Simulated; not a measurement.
Related cells compared by their volume per atom.

Cell A: TaNO (P2₁/c), 12 atoms in the cell, k-point mesh 8×8×8 on the run's own vectors.
```
CELL_PARAMETERS angstrom
      5.00430     0.00000    -0.00692
      0.00000     5.06212     0.00000
     -0.87417     0.00000     5.14819
ATOMIC_POSITIONS crystal
  Ta 0.29359 0.45409 0.71617
  Ta 0.70641 0.54591 0.28383
  Ta 0.70641 0.95409 0.78383
  Ta 0.29359 0.04591 0.21617
  N  0.44371 0.74405 0.97891
  N  0.55629 0.25595 0.02109
  N  0.55629 0.24405 0.52109
  N  0.44371 0.75595 0.47891
  O  0.06217 0.32512 0.34756
  O  0.93783 0.67488 0.65244
  O  0.93783 0.82512 0.15244
  O  0.06217 0.17488 0.84756
```

Cell B: TaNO (Pca2₁), 12 atoms in the cell; this is a structure built by hand that this text hasn't matched to a measured one, k-point mesh 8×8×8 on the run's own vectors.
```xyz
12
Lattice="0.0000 4.9032 0.0000 0.0000 0.0000 5.0309 5.1562 0.0000 0.0000" Properties=species:S:1:pos:R:3 pbc="T T T"
Ta     0.1461     1.3944     1.2045
Ta     5.0101     3.5088     3.7199
Ta     2.7242     3.5088     1.2045
Ta     2.4320     1.3944     3.7199
O      1.9161     0.3224     0.6155
O      3.2401     4.5809     3.1309
O      4.4942     4.5809     0.6155
O      0.6620     0.3224     3.1309
N      1.1996     2.6486    -0.0289
N      3.9566     2.2547     2.4865
N      3.7777     2.2547    -0.0289
N      1.3785     2.6486     2.4865
```

Cell C: TaNO (Imma), 6 atoms in the cell; this is a structure built by hand that this text hasn't matched to a measured one, k-point mesh 10×10×10 on the run's own vectors.
```
CELL_PARAMETERS angstrom
      0.00000    -3.83533     0.00000
      4.08100     0.00000     0.00000
     -2.04050     1.91767     5.05496
ATOMIC_POSITIONS crystal
  Ta 0.89007 0.64007 0.28013
  Ta 0.10993 0.35993 0.71987
  N  0.08549 0.83549 0.67097
  O  0.33211 0.58211 0.16423
  N  0.91451 0.16451 0.32903
  O  0.66789 0.41789 0.83577
```

Plane-wave PAW calculations with the program, its default PAW set. Each column's cells are at rest at that level. Cells are local rest points, mostly with their start's symmetry. The meshes named are those of the closing points.

Values (Å³):

```csv
system,PBE,r2SCAN (own geometry)
A,10.87,10.66
B,10.60,10.40
C,13.19,12.92
```

With PBE the value is lowest for B and highest for C. With r2SCAN (own geometry) the value is lowest for B and highest for C.
